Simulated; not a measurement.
**C2H4F3N: harmonic frequencies at the relaxed geometry**

At which frequencies does C2H4F3N vibrate? A script is to give harmonic frequencies at the relaxed geometry; the system is C2H4F3N. SMILES: NCC(F)(F)F.

Program: an electronic-structure code, driven from Python. Level of theory: PBE/6-31G*. These are calculated values, not measurements.

**1. The system**

Bond lengths: N1–C2 1.518 Å, C2–C3 1.566 Å, C3–F4 1.250 Å, C3–F5 1.368 Å, C3–F6 1.369 Å, N1–H7 1.030 Å, N1–H8 0.963 Å, C2–H9 1.127 Å, C2–H10 1.108 Å. Angles (14 of 15 angles, heavy atoms first): N1–C2–C3 118.7°, C2–C3–F4 111.0°, C2–C3–F5 110.4°, C2–C3–F6 109.3°, F4–C3–F5 108.4°, F4–C3–F6 110.2°, F5–C3–F6 107.4°, N1–C2–H9 109.0°, N1–C2–H10 106.6°, C3–C2–H9 107.7°, C3–C2–H10 109.8°, C2–N1–H7 104.7°, C2–N1–H8 109.3°, H9–C2–H10 104.2°.

No structure file is read: the coordinates are typed or built in the script.

**2. The code**

Contents of run_freq.py:

```python
"""Harmonic frequencies of C2H4F3N at its relaxed geometry."""

import argparse

import dft as az
from ase import Atoms
from ase.thermochemistry import IdealGasThermo
import numpy as np

parser = argparse.ArgumentParser(description="Harmonic frequencies of C2H4F3N at its relaxed geometry.")
parser.add_argument("--basis", default="6-31G*", help="Gaussian basis set")
parser.add_argument("--xc", required=True, help="exchange-correlation functional")
args = parser.parse_args()

GEOMETRY = """
N     0.51080   -1.44430   -0.21590
C     0.31790   -0.08150    0.42520
C    -0.43240    1.03000   -0.38350
F    -1.57200    0.64430   -0.72340
F     0.26820    1.35400   -1.51290
F    -0.52390    2.16290    0.38010
H    -0.43020   -1.72020   -0.53100
H     0.83800   -2.06340    0.44500
H    -0.21910   -0.21130    1.40730
H     1.32580    0.27830    0.71200
"""

mol = az.Crystal.molecule()
for line in GEOMETRY.strip().splitlines():
    symbol, *xyz = line.split()
    mol = mol.atom(symbol, [float(v) for v in xyz])

calc = (
    mol.calculation()
    .basis(gaussian=args.basis)
    .functional(args.xc)
)
symbols = [site.symbol for site in mol.cartesian_sites]
start = np.array([site.position_ang for site in mol.cartesian_sites], dtype=float)
def progress(event):
    if event["event"] == "relax_step":
        row = event["data"]
        print(f"step {row['step']:3d}  E = {row['lagrangian_ev']:.6f} eV  largest force component {row['allowed_force_max_ev_ang']:.4f} eV/A")


r = calc.relax(force_tolerance=0.003).session().plan().execute(on_event=progress).report
end = np.array(r["positions_ang"])

print("final positions (A) and the move of each atom")
for symbol, xyz, old in zip(symbols, end, start):
    print(f"{symbol:2s} {xyz[0]:10.5f} {xyz[1]:10.5f} {xyz[2]:10.5f}   {np.linalg.norm(xyz - old):7.4f}")

# frequencies need a stationary point, so they are taken at the relaxed geometry
minimum = az.Crystal.molecule()
for symbol, place in zip(symbols, end):
    minimum = minimum.atom(symbol, place.tolist())
vibrating = (
    minimum.calculation()
    .basis(gaussian=args.basis)
    .functional(args.xc)
    .phonons(temperatures=(298.15, 498.15, 100))
)
vib = vibrating.run(threads=1).report["vibrations"]
sums = vib["harmonic_sums"]
modes = [m["omega_inv_cm"] for m in sums["modes_at_gamma"] if m["rigid_motion"] == "no"]
print("frequencies (1/cm):", " ".join(f"{w:.0f}" for w in modes))
print("imaginary modes:", sum(w < 0 for w in modes), " zero-point energy:", round(sums["zero_point_energy_ev"], 4), "eV")
# rigid rotor and ideal gas, symmetry number taken as one
gas = IdealGasThermo(vib_energies=[w / 8065.544 for w in modes if w > 0], geometry="linear" if len(modes) == 3 * len(symbols) - 5 else "nonlinear",
                     atoms=Atoms(symbols, positions=end), symmetrynumber=1, spin=0.0)
print(f"H(298 K) - E = {gas.get_enthalpy(298.15, verbose=False):.4f} eV")
print(f"S(298 K, 1 bar) = {96485.33 * gas.get_entropy(298.15, 1e5, verbose=False):.1f} J/(mol K) with symmetry number 1")
```

**3. The input behind the calls**

The package turns the script's settings into the engine's input (first run):

```yaml
crystal:
  periodic: [false, false, false]
  atoms:
    - { symbol: "N", position_ang: [0.5108, -1.4443, -0.2159] }
    - { symbol: C, position_ang: [0.3179, -0.0815, 0.4252] }
    - { symbol: C, position_ang: [-0.4324, 1.03, -0.3835] }
    - { symbol: F, position_ang: [-1.572, 0.6443, -0.7234] }
    - { symbol: F, position_ang: [0.2682, 1.354, -1.5129] }
    - { symbol: F, position_ang: [-0.5239, 2.1629, 0.3801] }
    - { symbol: H, position_ang: [-0.4302, -1.7202, -0.531] }
    - { symbol: H, position_ang: [0.838, -2.0634, 0.445] }
    - { symbol: H, position_ang: [-0.2191, -0.2113, 1.4073] }
    - { symbol: H, position_ang: [1.3258, 0.2783, 0.712] }
basis:
  gaussian:
    orbitals: "6-31G*"
hamiltonian:
  xc: pbe
relax:
  f_tol: 0.003
```

**4. Launch**

Launch:

```sh
$ python run_freq.py --xc pbe
```

Standard output:

```text
step   1  E = -11766.869080 eV  largest force component 5.3904 eV/A
step   2  E = -11767.345281 eV  largest force component 2.6873 eV/A
step   3  E = -11767.447639 eV  largest force component 0.7657 eV/A
step   4  E = -11767.458377 eV  largest force component 0.2723 eV/A
step   5  E = -11767.462471 eV  largest force component 0.1127 eV/A
step   6  E = -11767.463028 eV  largest force component 0.0285 eV/A
step   7  E = -11767.463162 eV  largest force component 0.0088 eV/A
step   8  E = -11767.463160 eV  largest force component 0.0111 eV/A
step   9  E = -11767.463173 eV  largest force component 0.0019 eV/A
final positions (A) and the move of each atom
N     0.42116   -1.33187   -0.27368    0.1550
C     0.30796   -0.09003    0.48476    0.0610
C    -0.35927    0.98399   -0.36358    0.0887
F    -1.59959    0.57582   -0.76738    0.0859
F     0.34931    1.29386   -1.47234    0.1088
F    -0.52005    2.12594    0.36186    0.0414
H    -0.51512   -1.72873   -0.40968    0.1483
H     0.95217   -2.01613    0.27362    0.2113
H    -0.27108   -0.14036    1.43403    0.0919
H     1.31762    0.27630    0.73529    0.0248
frequencies (1/cm): 115 208 240 351 404 511 525 615 791 842 951 1070 1100 1164 1242 1255 1322 1425 1473 1649 2906 3044 3404 3496
imaginary modes: 0  zero-point energy: 1.8661 eV
H(298 K) - E = 2.0590 eV
S(298 K, 1 bar) = 325.8 J/(mol K) with symmetry number 1
```

Wall time 2.9 min (1 thread of Arm Neoverse V1, shared host); peak memory 0.3 GiB.

**5. Inputs of later runs**

The engine's inputs for the other runs:

Run 2, against run 1:

```diff
@@ -4,10 +4,10 @@
-    - { symbol: "N", position_ang: [0.5108, -1.4443, -0.2159] }
-    - { symbol: C, position_ang: [0.3179, -0.0815, 0.4252] }
-    - { symbol: C, position_ang: [-0.4324, 1.03, -0.3835] }
-    - { symbol: F, position_ang: [-1.572, 0.6443, -0.7234] }
-    - { symbol: F, position_ang: [0.2682, 1.354, -1.5129] }
-    - { symbol: F, position_ang: [-0.5239, 2.1629, 0.3801] }
-    - { symbol: H, position_ang: [-0.4302, -1.7202, -0.531] }
-    - { symbol: H, position_ang: [0.838, -2.0634, 0.445] }
-    - { symbol: H, position_ang: [-0.2191, -0.2113, 1.4073] }
-    - { symbol: H, position_ang: [1.3258, 0.2783, 0.712] }
+    - { symbol: "N", position_ang: [0.42115756115014685, -1.3318689592832902, -0.27367877891373615] }
+    - { symbol: C, position_ang: [0.30795646331013654, -0.09002729491545157, 0.4847615244275151] }
+    - { symbol: C, position_ang: [-0.35927365482779344, 0.9839937619947557, -0.36358196110183827] }
+    - { symbol: F, position_ang: [-1.599593767930081, 0.5758225289979675, -0.7673829150192724] }
+    - { symbol: F, position_ang: [0.3493074610260289, 1.2938609172768094, -1.472340227874703] }
+    - { symbol: F, position_ang: [-0.5200465940100292, 2.1259383349861265, 0.3618602483231343] }
+    - { symbol: H, position_ang: [-0.515117313724784, -1.7287319440654287, -0.4096805121524173] }
+    - { symbol: H, position_ang: [0.9521666985350108, -2.016125120540131, 0.27362034227174975] }
+    - { symbol: H, position_ang: [-0.2710760877768684, -0.14035994495794826, 1.434033911302178] }
+    - { symbol: H, position_ang: [1.3176192342482325, 0.2762977205065915, 0.73528836873739] }
@@ -19,2 +19,5 @@
-relax:
-  f_tol: 0.003
+phonons:
+  temperatures:
+    t_min: 298.15
+    t_max: 498.15
+    t_step: 100.0
```

**6. The runs side by side**

From the records of these 2 runs:

| run | kind of run | energy from run 2 (eV) | SCF cycles in all | CPU time (s) |
| --- | --- | --- | --- | --- |
| 1 | relaxation | 0.0000 | 103 | 37 |
| 2 | phonons | 0.0000 | 440 | 140 |

**7. Path of the relaxation of run 1**

Step by step:

```csv
step,energy from step 1 (eV),largest force component (eV/Å)
1,0.0000,5.3904
2,-0.4762,2.6873
3,-0.5786,0.7657
4,-0.5893,0.2723
5,-0.5934,0.1127
6,-0.5939,0.0285
7,-0.5941,0.0088
8,-0.5941,0.0111
9,-0.5941,0.0019
```

Step 1 is the start. Step 8 was tried and not accepted.

Before: Bond lengths: N1–C2 1.518 Å, C2–C3 1.566 Å, C3–F4 1.250 Å, C3–F5 1.368 Å, C3–F6 1.369 Å, N1–H7 1.030 Å, N1–H8 0.963 Å, C2–H9 1.127 Å, C2–H10 1.108 Å. Angles (14 of 15 angles, heavy atoms first): N1–C2–C3 118.7°, C2–C3–F4 111.0°, C2–C3–F5 110.4°, C2–C3–F6 109.3°, F4–C3–F5 108.4°, F4–C3–F6 110.2°, F5–C3–F6 107.4°, N1–C2–H9 109.0°, N1–C2–H10 106.6°, C3–C2–H9 107.7°, C3–C2–H10 109.8°, C2–N1–H7 104.7°, C2–N1–H8 109.3°, H9–C2–H10 104.2°.

After: Bond lengths: N1–C2 1.460 Å, C2–C3 1.523 Å, C3–F4 1.367 Å, C3–F5 1.352 Å, C3–F6 1.362 Å, N1–H7 1.026 Å, N1–H8 1.025 Å, C2–H9 1.113 Å, C2–H10 1.103 Å. Angles (14 of 15 angles, heavy atoms first): N1–C2–C3 110.2°, C2–C3–F4 110.6°, C2–C3–F5 112.9°, C2–C3–F6 110.3°, F4–C3–F5 107.6°, F4–C3–F6 107.5°, F5–C3–F6 107.8°, N1–C2–H9 116.4°, N1–C2–H10 109.2°, C3–C2–H9 106.2°, C3–C2–H10 107.1°, C2–N1–H7 109.1°, C2–N1–H8 109.3°, H9–C2–H10 107.3°.

**8. Harmonic frequencies**

Frequencies (cm⁻¹; negative: imaginary): 115, 208, 240, 351, 404, 511, 525, 615, 791, 842, 951, 1070, 1100, 1164, 1242, 1255, 1322, 1425, 1473, 1649, 2906, 3044, 3404, 3496.

**9. Results**

```
                             quantity        value
                        runs compared            2
     moves of the relaxation of run 1            7
               energy gained in run 1     0.594 eV
last largest force component of run 1  0.0019 eV/Å
                    highest frequency    3496 cm⁻¹
                      imaginary modes            0
                    zero-point energy     1.866 eV
```

In words: Run 1: The relaxation took 7 moves; the largest shift is 0.211 Å, of atom 8 (H). All frequencies are real, so the geometry is a minimum. The values are harmonic; measured fundamentals also hold anharmonic shifts, mostly downward for stretches. Reading the output:
- The frequencies are harmonic and unscaled, in a modest basis.
- The result belongs to the one conformer reached from this start, and soft torsions count as harmonic oscillators.
- The entropy takes a symmetry number of 1; a symmetric molecule's is lower by R ln(sigma).
